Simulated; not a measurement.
## Molecular dynamics of BH7NP

The input (input.yaml):

```yaml
crystal:
  periodic: [false, false, false]
  atoms:
    - { symbol: B, position_ang: [0.033841, 0.198554, 0.364467] }
    - { symbol: "N", position_ang: [-0.028647, -0.250423, 1.848992] }
    - { symbol: H, position_ang: [-0.797276, -0.840561, 2.163549] }
    - { symbol: H, position_ang: [0.837152, -0.405744, 2.363209] }
    - { symbol: H, position_ang: [1.147678, 0.312534, -0.088829] }
    - { symbol: H, position_ang: [-0.85632, -0.222739, -0.334915] }
    - { symbol: P, position_ang: [-0.543555, 2.351598, 0.344264] }
    - { symbol: H, position_ang: [-1.78138, 2.523266, 1.052564] }
    - { symbol: H, position_ang: [0.25004, 3.074871, 1.298597] }
    - { symbol: H, position_ang: [-0.352233, 1.116944, 1.514702] }
basis:
  gaussian: { orbitals: "6-31G*" }
hamiltonian:
  xc: revpbe
  dispersion: d4
md:
  timestep: 0.5
  n_steps: 200
  ensemble: nve
  temperature: 100.0
  initial_velocities: maxwell_boltzmann
  seed: 6458
```

Launched with:

```bash
$ dft run input.yaml --threads 1 --pin off --max-ram 2048MiB --backend cpu --events-out ev --progress --plain --runs-dir out
```

It starts at the highest image of a converged band. Of that band: Neighbouring images differ by up to 1.5 eV, so the band resolves the path poorly. A vibrational analysis at the climbing image gives one clearly imaginary mode, 1153i cm⁻¹: a first-order saddle point.

Output, in part (step lines, the closing report, with atoms numbered from 0):

```
md step     0: t =     0.00 fs  T =   100.0 K  F+E_penalty+E_count = -11565.22154671 eV  E_kin = 0.103408 eV  conserved = -11565.11813871 eV  (26 SCF iters)
[... lines left out ...]
Total energy: -11566.58045229 eV, -425.0639915119 hartree
Atom 0 at     0.536721    -1.490634     0.599247 Å, force     0.479311     0.465297    -0.865540 eV/Å
Atom 1 at     0.246385    -1.497701     1.950851 Å, force    -1.574596    -0.600591     0.657837 eV/Å
Atom 2 at    -0.652123    -1.829810     2.376620 Å, force     0.960674     0.265459    -0.621791 eV/Å
Atom 3 at     0.858773    -1.118316     2.637638 Å, force     0.728270     0.416466     0.793132 eV/Å
Atom 4 at     1.577636    -0.991931     0.173322 Å, force    -0.286036    -0.254632     0.350673 eV/Å
Atom 5 at    -0.277745    -1.906448    -0.159004 Å, force    -0.314237    -0.266065    -0.317531 eV/Å
Atom 6 at    -0.883979     3.566639     0.344503 Å, force     0.132968    -0.601619    -0.135907 eV/Å
Atom 7 at    -1.599549     2.553672    -0.398876 Å, force    -0.125080     0.187250     0.126211 eV/Å
Atom 8 at     0.294952     2.735989     0.259362 Å, force    -0.004172     0.145295     0.217496 eV/Å
Atom 9 at    -0.508544     4.226883    -0.860766 Å, force     0.002898     0.243142    -0.204579 eV/Å
Dipole moment:    -0.038595    -0.087687     0.292278 e Å
```

The steps, from the saved trajectory:

| time (fs) | T (K) | potential energy less start (eV) | conserved less start (meV/atom) |
| --- | --- | --- | --- |
| 0 | 100 | 0.000 | 0.00 |
| 3 | 57 | 0.045 | 0.10 |
| 6 | 76 | 0.025 | 0.06 |
| 9 | 98 | 0.002 | 0.02 |
| 12 | 117 | -0.017 | 0.09 |
| 15 | 201 | -0.104 | 0.07 |
| 18 | 329 | -0.237 | 0.02 |
| 21 | 432 | -0.342 | 0.11 |
| 24 | 646 | -0.564 | 0.04 |
| 27 | 872 | -0.798 | 0.02 |
| 30 | 1055 | -0.987 | 0.08 |
| 33 | 1214 | -1.152 | 0.01 |
| 36 | 1295 | -1.236 | 0.04 |
| 39 | 1364 | -1.306 | 0.08 |
| 42 | 1417 | -1.362 | 0.03 |
| 45 | 1426 | -1.371 | 0.04 |
| 48 | 1374 | -1.316 | 0.11 |
| 51 | 1428 | -1.374 | 0.00 |
| 54 | 1414 | -1.358 | 0.08 |
| 57 | 1432 | -1.376 | 0.07 |
| 60 | 1441 | -1.387 | 0.02 |
| 63 | 1416 | -1.360 | 0.09 |
| 66 | 1438 | -1.383 | 0.05 |
| 69 | 1459 | -1.405 | 0.01 |
| 72 | 1427 | -1.371 | 0.10 |
| 75 | 1444 | -1.389 | 0.04 |
| 78 | 1441 | -1.386 | 0.03 |
| 81 | 1421 | -1.366 | 0.10 |
| 84 | 1440 | -1.386 | 0.03 |
| 87 | 1432 | -1.377 | 0.05 |
| 90 | 1428 | -1.373 | 0.08 |
| 93 | 1446 | -1.392 | 0.02 |
| 96 | 1449 | -1.395 | 0.05 |
| 99 | 1415 | -1.359 | 0.10 |

All steps were run. The conserved energy stayed within 0.13 meV per atom of its start (net change 0.1 meV per atom), so the integration is sound. The kinetic energy rose, since the run started high on the potential surface and went downhill. It ends in pieces (BH4N + H3P), so much of that is their flight and rotation, not heat. A run of 0.1 ps of so small a system gives no equilibrium averages. The orbitals stay closed-shell, which can raise the energy where a bond breaks towards radicals; this wasn't checked here.

Between its relaxed ends the band would form B1–P7, N2–H10 and break P7–H10. These pairs go: B1–P7 2.23 → 5.26 Å, N2–H10 1.44 → 6.42 Å, P7–H10 1.71 → 1.42 Å. In the last frame they stand as before the step (other bonds may differ from the relaxed reactants and products). It ends as BH4N + H3P. Pairs count as bonded within 1.25 times the sum of covalent radii (0.12 Å more for H–H).

Last frame:

```xyz
10
Properties=species:S:1:pos:R:3
B 0.537 -1.491 0.599
N 0.246 -1.498 1.951
H -0.652 -1.830 2.377
H 0.859 -1.118 2.638
H 1.578 -0.992 0.173
H -0.278 -1.906 -0.159
P -0.884 3.567 0.344
H -1.599 2.554 -0.399
H 0.295 2.736 0.259
H -0.508 4.227 -0.861
```

Run time: 6 min on 1 thread of Arm Neoverse V1 (shared host), peak memory 0.11 GiB.
